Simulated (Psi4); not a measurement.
# CH6Si (methylsilane) at B3LYP/pcseg-1 (sweep point 2)

Aim: the vertical ionisation energy of CH6Si (methylsilane) at B3LYP/pcseg-1 (sweep point 2), from 2 runs. 

Program for the calculation: Psi4 1.11.

## Step 1: Starting point

CH6Si: 8 atoms, total charge 0, spin state singlet. As SMILES, `C[SiH3]`. The shape is that of a PBE0-D4/def2-TZVP optimisation.

Bond lengths: C1–Si2 1.871 Å, C1–H3 1.092 Å, C1–H4 1.092 Å, C1–H5 1.092 Å, Si2–H6 1.488 Å, Si2–H7 1.488 Å, Si2–H8 1.488 Å. Some angles: C1–Si2–H6 110.7°, C1–Si2–H7 110.7°, C1–Si2–H8 110.7°, Si2–C1–H3 110.8°, Si2–C1–H4 110.8°, Si2–C1–H5 110.8°, H6–Si2–H7 108.2°, H6–Si2–H8 108.2°, H7–Si2–H8 108.2°, H3–C1–H4 108.1°.

## Step 2: The energy at B3LYP/pcseg-1 (sweep point 2)

job.inp reads:

```
memory 1600 MB

molecule molecule1 {
  0 1
  C     -0.181500     0.239740    -0.940300
  Si     0.162420    -0.214550     0.841500
  H     -1.240470     0.112510    -1.175580
  H      0.395470    -0.391420    -1.619800
  H      0.086600     1.280720    -1.133860
  H     -0.624960     0.646220     1.765390
  H      1.605560    -0.040010     1.159870
  H     -0.203110    -1.633210     1.102780
  symmetry c1
}

set puream true
set scf_type pk
set dft_radial_points 99
set dft_spherical_points 590

energy('b3lyp/pcseg-1')
```

The run is started by

```bash
$ psi4 -n 1 job.inp job.out
```

job.out:

```text
[...]
  Running in c1 symmetry.
[...]
  Nuclear repulsion =   62.848655984179004
[...]
  Multiplicity = 1
[...]
  Nalpha       = 13
  Nbeta        = 13
[...]
    Number of basis functions: 62
[...]
   @RKS iter   1:  -330.94751196261547   -2.58279e-01   1.12314e-02 ADIIS/DIIS
[...]
   @RKS iter   7:  -331.21307701871865   -5.78448e-08   4.79488e-07 DIIS
[...]
    Orbital Energies [Eh]
    ---------------------
    Doubly Occupied:
       1A    -66.097556     2A    -10.163911     3A     -5.272125
       4A     -3.633762     5A     -3.633762     6A     -3.633385
       7A     -0.706172     8A     -0.520486     9A     -0.416175
      10A     -0.416173    11A     -0.336038    12A     -0.336038
      13A     -0.331277
[...]
  @RKS Final Energy:  -331.21307701871865
   => Energetics <=
    Nuclear Repulsion Energy =             62.8486559841790040
    One-Electron Energy =                -580.6511843533226056
    Two-Electron Energy =                 209.6598545690007143
    DFT Exchange-Correlation Energy =     -23.0704032185757839
    Empirical Dispersion Energy =           0.0000000000000000
    VV10 Nonlocal Energy =                  0.0000000000000000
    Total Energy =                       -331.2130770187187068
[...]
 Multipole Moments:
 ------------------------------------------------------------------------------------
     Multipole            Electronic (a.u.)      Nuclear  (a.u.)        Total (a.u.)
 ------------------------------------------------------------------------------------
 L = 1.  Multiply by 2.5417464519 to convert [e a0] to [Debye]
 Dipole X            :          0.2158299           -0.2712066           -0.0553768
 Dipole Y            :         -0.2851492            0.3582950            0.0731459
 Dipole Z            :          1.1184133           -1.4052898           -0.2868765
 Magnitude           :                                                    0.3011893
[...]
```

Wall time 11 s (1 thread of Intel Xeon at 2.70GHz, shared host); peak memory 0.97 GiB.

## Step 3: The doublet cation

calc.inp reads:

```
memory 1600 MB

molecule molecule1 {
  1 2
  C     -0.181500     0.239740    -0.940300
  Si     0.162420    -0.214550     0.841500
  H     -1.240470     0.112510    -1.175580
  H      0.395470    -0.391420    -1.619800
  H      0.086600     1.280720    -1.133860
  H     -0.624960     0.646220     1.765390
  H      1.605560    -0.040010     1.159870
  H     -0.203110    -1.633210     1.102780
  symmetry c1
}

set globals {
  reference            uks
  puream               true
  scf_type             pk
  dft_radial_points    99
  dft_spherical_points 590
  maxiter              100
}

e, wfn = energy("b3lyp/pcseg-1", return_wfn=True)
```

The run is started by

```bash
$ psi4 calc.inp calc.out -n 1
```

calc.out:

```text
[...]
  Running in c1 symmetry.
[...]
  Nuclear repulsion =   62.848655984179004
[...]
  Multiplicity = 2
[...]
  Nalpha       = 13
  Nbeta        = 12
[...]
    Number of basis functions: 62
[...]
   @UKS iter   1:  -330.52796246165065    1.61270e-01   1.09373e-02 ADIIS/DIIS
[...]
   @UKS iter  14:  -330.78625563313898   -1.37288e-08   4.55058e-07 DIIS
[...]
   @S^2 Observed:                7.560876207E-01
[...]
    Orbital Energies [Eh]
    ---------------------
    Alpha Occupied:
       1A    -66.383676     2A    -10.445601     3A     -5.557424
       4A     -3.924035     5A     -3.916794     6A     -3.916779
       7A     -0.983268     8A     -0.792492     9A     -0.677642
      10A     -0.673258    11A     -0.623955    12A     -0.605935
      13A     -0.590274
    Alpha Virtual:
      14A     -0.194627    15A     -0.165876    16A     -0.164865
      17A     -0.136824    18A     -0.107523    19A     -0.100601
      20A     -0.099036    21A     -0.019311    22A     -0.018937
      23A      0.022488    24A      0.079539    25A      0.137492
[...]
  @UKS Final Energy:  -330.78625563313898
   => Energetics <=
    Nuclear Repulsion Energy =             62.8486559841790040
    One-Electron Energy =                -573.5524038315836606
    Two-Electron Energy =                 202.7239480138703698
    DFT Exchange-Correlation Energy =     -22.8064557996047519
    Empirical Dispersion Energy =           0.0000000000000000
    VV10 Nonlocal Energy =                  0.0000000000000000
    Total Energy =                       -330.7862556331390351
[...]
 Multipole Moments:
 ------------------------------------------------------------------------------------
     Multipole            Electronic (a.u.)      Nuclear  (a.u.)        Total (a.u.)
 ------------------------------------------------------------------------------------
 L = 1.  Multiply by 2.5417464519 to convert [e a0] to [Debye]
 Dipole X            :          0.1281431           -0.2712066           -0.1430635
 Dipole Y            :         -0.3180960            0.3582950            0.0401990
 Dipole Z            :          1.1763860           -1.4052898           -0.2289038
 Magnitude           :                                                    0.2729104
[...]
```

It took 24 s on 1 thread of Intel Xeon at 2.70GHz, shared host; peak memory 0.97 GiB.

## Step 4: Outcome

Level: B3LYP/pcseg-1 (sweep point 2).

| quantity | value |
| --- | --- |
| singlet CH6Si: total energy | -331.21308 Eh |
| singlet CH6Si: dipole moment | 0.77 D |
| singlet CH6Si: HOMO energy | -9.01 eV |
| singlet CH6Si: LUMO energy | 0.61 eV |
| singlet CH6Si: HOMO–LUMO gap | 9.62 eV |
| doublet cation: total energy | -330.78626 Eh |
| doublet cation: HOMO energy (highest over α and β) | -15.59 eV |
| doublet cation: LUMO energy (lowest over α and β) | -14.18 eV |
| doublet cation: ⟨S²⟩ | 0.756 |
| vertical ionisation energy (to the doublet cation) | 11.614 eV |

**Reading.** Removing an electron at fixed nuclei costs 11.61 eV (268 kcal/mol). The negative HOMO energy of the first species, 9.01 eV, lies 2.60 eV below that difference.
